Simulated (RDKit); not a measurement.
**C4H3F (SMILES C#CC(=C)F) at 3 levels**

Wanted: a comparison of 3 runs (MMFF94, UFF, extended Hückel) of C4H3F. The job is set up through a Python script.

Program for the calculation: RDKit 2026.09.1.

### Step 1. The structure to begin with

The species is C4H3F (8 atoms), meant as a singlet with charge 0. As SMILES, `C#CC(=C)F`. The shape is that of a GFN2-xTB optimisation.

Bond lengths: C1–C2 1.201 Å, C2–C3 1.415 Å, C3–C4 1.326 Å, C3–F5 1.354 Å, C1–H6 1.049 Å, C4–H7 1.075 Å, C4–H8 1.073 Å. Angles: C1–C2–C3 178.0°, C2–C3–C4 125.6°, C2–C3–F5 114.2°, C4–C3–F5 120.2°, C2–C1–H6 178.7°, C3–C4–H7 120.9°, C3–C4–H8 120.6°, H7–C4–H8 118.5°.

### Step 2. A single-point energy at MMFF94 (run 1)

Contents of mol.xyz:

```xyz
8

C     -0.433800     1.771530     1.095840
C     -0.022330     0.839620     0.460640
C      0.505670    -0.236610    -0.290850
C     -0.162190    -1.321190    -0.659800
F      1.806030    -0.088050    -0.636300
H     -0.813920     2.573940     1.655350
H      0.314680    -2.095080    -1.233440
H     -1.194150    -1.444160    -0.391430
```

Contents of run.py:

```python
# MMFF94 energy with RDKit
import json
import numpy as np
from rdkit import Chem
from rdkit.Chem import AllChem
from rdkit.Chem import rdDetermineBonds

molecule = Chem.MolFromXYZFile("mol.xyz")
rdDetermineBonds.DetermineBonds(molecule, charge=0)
print("perceived SMILES:", Chem.MolToSmiles(Chem.RemoveHs(molecule)))
symbols = [a.GetSymbol() for a in molecule.GetAtoms()]
start = molecule.GetConformer().GetPositions().copy()

props = AllChem.MMFFGetMoleculeProperties(molecule, mmffVariant="MMFF94")
ff = AllChem.MMFFGetMoleculeForceField(molecule, props)
e = ff.CalcEnergy()
g = np.array(ff.CalcGrad()).reshape(-1, 3)
print(f"MMFF94 energy {e:.5f} kcal/mol, gradient norm {np.linalg.norm(g):.4f} kcal/mol/angstrom")
print("atom  type  charge   gradient")
for i, a in enumerate(symbols):
    print(f"{a:<2}{i + 1:<3} {props.GetMMFFAtomType(i):4d} {props.GetMMFFPartialCharge(i):8.4f}  " + " ".join(f"{c:9.4f}" for c in g[i]))
names = ["Bond", "Angle", "StretchBend", "Oop", "Torsion", "VdW", "Ele"]
terms = []
for name in names:
    for other in names:
        getattr(props, f"SetMMFF{other}Term")(other == name)
    terms.append(AllChem.MMFFGetMoleculeForceField(molecule, props).CalcEnergy())
    print(f"{name:<12} {terms[-1]:11.5f} kcal/mol")
json.dump(dict(symbols=symbols, start=start.tolist(), energy=e, gradient=g.tolist(), charges_other=[props.GetMMFFPartialCharge(i) for i in range(len(symbols))], atom_types=[str(props.GetMMFFAtomType(i)) for i in range(len(symbols))], energy_term_names=names, energy_terms=terms), open("results.json", "w"))
```

The run is started by

```
$ python run.py
```

Output:

```text
perceived SMILES: C#CC(=C)F
MMFF94 energy -2.18647 kcal/mol, gradient norm 37.5582 kcal/mol/angstrom
atom  type  charge   gradient
C 1      4  -0.1770    -1.5059   11.6217    6.4797
C 2      4  -0.0650     8.3839    2.1382   -1.4724
C 3      2   0.2145   -20.1857  -17.5997   -2.6597
C 4      2  -0.3000     3.2803   -1.3943   -1.8306
F 5     11  -0.1495     1.5863    9.6735    4.5622
H 6      5   0.1770     3.9910  -10.8567   -7.0391
H 7      5   0.1500    -3.6451    3.9841    3.3407
H 8      5   0.1500     8.0952    2.4332   -1.3808
Bond             0.20215 kcal/mol
Angle            0.85748 kcal/mol
StretchBend     -0.02712 kcal/mol
Oop              0.00003 kcal/mol
Torsion          0.00017 kcal/mol
VdW              0.65598 kcal/mol
Ele             -3.87515 kcal/mol
```

It took 0.32 s on 1 thread of Intel Xeon Platinum 8259CL at 2.50GHz (Skylake/Cascade Lake), shared host.

### Step 3. A single-point energy at UFF (run 2)

mol.xyz is that of step 2.

Contents of job.py:

```python
# UFF energy with RDKit
import json
import numpy as np
from rdkit import Chem
from rdkit.Chem import AllChem
from rdkit.Chem import rdDetermineBonds

mol = Chem.MolFromXYZFile("mol.xyz")
rdDetermineBonds.DetermineBonds(mol, charge=0)
print("perceived SMILES:", Chem.MolToSmiles(Chem.RemoveHs(mol)))
symbols = [a.GetSymbol() for a in mol.GetAtoms()]
start = mol.GetConformer().GetPositions().copy()

ff = AllChem.UFFGetMoleculeForceField(mol)
e = ff.CalcEnergy()
g = np.array(ff.CalcGrad()).reshape(-1, 3)
print(f"UFF energy {e:.5f} kcal/mol, gradient norm {np.linalg.norm(g):.4f} kcal/mol/angstrom")
json.dump(dict(symbols=symbols, start=start.tolist(), energy=e, gradient=g.tolist()), open("results.json", "w"))
```

The run is started by

```
$ python job.py
```

Output:

```text
perceived SMILES: C#CC(=C)F
UFF energy 2.55369 kcal/mol, gradient norm 53.2486 kcal/mol/angstrom
```

Wall time 0.42 s (1 thread of Intel Xeon Platinum 8259CL at 2.50GHz (Skylake/Cascade Lake), shared host).

### Step 4. The charge distribution at extended Hückel (run 3)

mol.xyz is that of step 3.

Contents of job.py:

```python
import json
import numpy as np
from rdkit import Chem
from rdkit.Chem import AllChem
from rdkit.Chem import rdDetermineBonds
from rdkit.Chem import rdEHTTools

molecule = Chem.MolFromXYZFile("mol.xyz")
symbols = [a.GetSymbol() for a in molecule.GetAtoms()]
start = molecule.GetConformer().GetPositions().copy()

ok, res = rdEHTTools.RunMol(molecule, keepOverlapAndHamiltonianMatrices=True)
if not ok:
    raise RuntimeError("the extended Hueckel run failed")
eps = np.array(res.GetOrbitalEnergies())
nel = res.numElectrons
homo = (nel + 1) // 2 - 1
print(f"{res.numOrbitals} orbitals, {nel} valence electrons, sum of one-electron energies {res.totalEnergy:.4f} eV")
for i in range(max(0, homo - 3), min(len(eps), homo + 4)):
    print(f"{i + 1:4d} {eps[i]:10.4f} eV", "(HOMO)" if i == homo else "(LUMO)" if i == homo + 1 else "")
q = np.array(res.GetAtomicCharges())
print("Mulliken charges:", " ".join(f"{a}{i + 1}={c:+.3f}" for i, (a, c) in enumerate(zip(symbols, q))))
op = res.GetReducedOverlapPopulationMatrix()
pairs = [(k, i, op[i * (i + 1) // 2 + k]) for i in range(len(symbols)) for k in range(i) if abs(op[i * (i + 1) // 2 + k]) > 0.1]
print("reduced overlap populations above 0.1")
for k, i, p in pairs:
    print(f"  {symbols[k]}{k + 1}-{symbols[i]}{i + 1} {p:7.3f}")
json.dump(dict(symbols=symbols, start=start.tolist(), energy=res.totalEnergy * 23.060548, homo=eps[homo], lumo=eps[homo + 1] if homo + 1 < len(eps) else None, orbital_energies=eps.round(4).tolist(), charges_mulliken=q.tolist(), bond_orders=[[k + 1, i + 1, round(p, 4)] for k, i, p in pairs], nel=nel), open("results.json", "w"))
```

The run is started by

```
$ python job.py
```

Output:

```text
23 orbitals, 26 valence electrons, sum of one-electron energies -514.0420 eV
  10   -14.1150 eV
  11   -13.9823 eV
  12   -13.3738 eV
  13   -12.5536 eV (HOMO)
  14    -8.6602 eV (LUMO)
  15    -6.8710 eV
  16    -4.7109 eV
Mulliken charges: C1=-0.205 C2=+0.023 C3=+0.766 C4=-0.235 F5=-0.564 H6=+0.116 H7=+0.049 H8=+0.050
reduced overlap populations above 0.1
  C1-C2   1.893
  C2-C3   0.927
  C3-C4   1.270
  C3-F5   0.496
  C1-H6   0.797
  C4-H7   0.791
  C4-H8   0.799
```

Run time: 0.24 s. Hardware: 1 thread of Intel Xeon Platinum 8259CL at 2.50GHz (Skylake/Cascade Lake), shared host.

Atomic charges (e):

| atom | Mulliken |
| --- | --- |
| C1 | -0.205 |
| C2 | +0.023 |
| C3 | +0.766 |
| C4 | -0.235 |
| F5 | -0.564 |
| H6 | +0.116 |
| H7 | +0.049 |
| H8 | +0.050 |

### Step 5. Overview of the runs

| run | level | task | energy (Eh) | largest force (eV/Å) | wall time |
| --- | --- | --- | --- | --- | --- |
| 1 | MMFF94 | energy | -0.003484 | 1.167 | 0.32 s |
| 2 | UFF | energy | 0.004070 | 1.816 | 0.42 s |
| 3 | extended Hückel | properties | -18.890695 | – | 0.24 s |

### Step 6. Outcome

| quantity | value |
| --- | --- |
| run 3: sum of orbital energies | -18.89070 Eh |
| run 3: HOMO energy | -12.55 eV |
| run 3: LUMO energy | -8.66 eV |
| run 3: HOMO–LUMO gap | 3.89 eV |

Force-field and semi-empirical energies have zeros of their own, so their totals don't compare. All runs together took 0.98 s, the longest 0.42 s.
